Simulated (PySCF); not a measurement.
Compound: C2HFN (charge -1).
Cartesian coordinates in Å at the PBE0-D3(BJ)/def2-SVP level; atoms count from 1:
```
atom  x, y, z in Å
N1     1.905   -0.640   -0.037
C2     0.772   -0.309    0.028
C3    -0.602   -0.060    0.146
F4    -1.209    0.351   -1.069
H5    -0.854    0.671    0.932
```

Theory: PySCF 2.14.0, PBE0-D3(BJ)/def2-SVP geometry optimisation, gas phase.

Take the most abundant isotopes and a rigid rotor. 

Q: What are A, B and C (cm⁻¹)?

A: Ia = 11.03, Ib = 106.40, Ic = 116.42 u·Å²; 505379 MHz·u·Å²/I gives 45838, 4750 and 4341 MHz, that is A = 1.52899, B = 0.15844, C = 0.14480 cm⁻¹.

Q: Classify the top.

A: A near-prolate asymmetric top: κ = (2 × 4750 − 45838 − 4341)/(45838 − 4341) = -0.98.

Q: What does the inertial defect say?

A: Not planar: Δ = Ic − Ia − Ib = -1.00 u·Å². For a rigid frame Δ = −2 Σ m c², so Σ m c² = 0.50 u·Å² lies off the ab plane: 0.36 from hydrogen and 0.14 from heavier atoms. The atom farthest from that plane is 0.60 Å away.

Q: Give the other two planar moments, Paa and Pbb, and the rms extents of the mass along the axes.

A: Paa = Σ m a² = (Ib + Ic − Ia)/2 = 105.90 and Pbb = Σ m b² = (Ia + Ic − Ib)/2 = 10.52 u·Å². With the mass M = 58.01 u, the rms extents √(P/M) along a, b and c are 1.35, 0.43, 0.09 Å.

Q: Where do the levels up to J = 2 lie, in cm⁻¹?

A: Above 0(0,0):
J = 1: 1(0,1) 0.3032, 1(1,1) 1.6738, 1(1,0) 1.6874
J = 2: 2(0,2) 0.9096, 2(1,2) 2.2666, 2(1,1) 2.3076, 2(2,1) 6.4192, 2(2,0) 6.4193
Those of J = 1 are B + C, A + C and A + B.

Q: Which lines would a microwave search look for?

A: The dipole components (about the centre of mass, as the species is charged) are |μa| = 2.19 D, |μb| = 0.05 D, |μc| = 1.03 D. Intensities carry the squares of the components, which stand as 1.00 : 0.00 : 0.22 (a : b : c). Some lines, for components of 0.1 D or more:

```tsv
type	branch	J(Ka,Kc)	MHz	lower level (cm⁻¹)
a	Q	1(1,0) ← 1(1,1)	409	1.674
a	Q	2(1,1) ← 2(1,2)	1227	2.267
a	R	1(0,1) ← 0(0,0)	9091	0.000
a	R	2(1,2) ← 1(1,1)	17773	1.674
a	R	2(0,2) ← 1(0,1)	18179	0.303
a	R	2(1,1) ← 1(1,0)	18591	1.687
c	Q	2(1,2) ← 2(0,2)	40682	0.910
c	Q	1(1,1) ← 1(0,1)	41088	0.303
c	R	1(1,0) ← 0(0,0)	50588	0.000
c	R	2(1,1) ← 1(0,1)	60088	0.303
c	Q	2(2,1) ← 2(1,1)	123265	2.308
c	R	2(2,0) ← 1(1,0)	141858	1.687
c	R	2(2,1) ← 1(1,1)	142264	1.674
```

PBE0-D3(BJ)/def2-SVP frequencies: not computed here. The geometry's basis has no diffuse functions, a weakness for an anion. Constants of a rigid frame at the computed geometry: no zero-point averaging, no centrifugal distortion. Quadrupole hyperfine structure (14N) is left out.

The PBE0-D3(BJ)/def2-SVP geometry optimisation behind this (5 atoms in its input) needed 6 s on one thread (processor not recorded).
